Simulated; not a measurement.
Input file for the program: U-CCSD(T)/cc-pVDZ on B2, 2S+1 = 3, a point of a bond scan (R = 4.234 Å).

Input:
```yaml
crystal:
  periodic: [false, false, false]
  atoms:
    - {symbol: B, position_ang: [-0.00000000, -0.00000000, -0.78400271]}
    - {symbol: B, position_ang: [0.00000000, 0.00000000, 3.44961192]}
basis:
  gaussian:
    orbitals: cc-pVDZ
magnetization: {spin_polarized: true, initial_magnetization: 2}
correlation: {method: ccsd_t, electrons: outside_noble_gas}
scf: {omitted_lower_state_checks: [cluster_reference]}
```

Q: What total energy does the run end on?

A: -49.1798 hartree (reference determinant -49.0606, T1 diagnostic 0.011).
